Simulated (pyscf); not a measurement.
O=W(=O)(Cl)–Cl + H₂ -> O=WH(OH)(Cl)–Cl (addition across a multiple bond or ene-type step; singlet surface; H–H broken, H–O, H–W formed). Optimised with ωB97X-D3(BJ)/def2-SVP in PySCF. Energies in kJ/mol from the separated reactants.

```tsv
level	barrier	reaction energy
ωB97X-D3(BJ)/def2-TZVP	151.6	+22.7
PBE/def2-TZVP	___	+38.3
PBE0-D3(BJ)/def2-TZVP	137.2	+18.7
M06-2X/def2-TZVP	___	___
ωB97M-D3(BJ)/def2-TZVP	153.6	+22.6
HF/def2-TZVP	201.1	+14.4
```

Question: Fill in the missing entries.

Answer: 
- PBE/def2-TZVP, barrier: 138.2
- M06-2X/def2-TZVP, barrier: 162.0
- M06-2X/def2-TZVP, reaction energy: +24.0

The functionals in the table span 24.8 kJ/mol in this barrier, from PBE0-D3(BJ) to M06-2X. At the saddle there is also a short H–W contact that neither side keeps. One saddle was located; it need not be the lowest between these sides. Elements past Kr carry the def2 core potentials, without spin-orbit coupling.
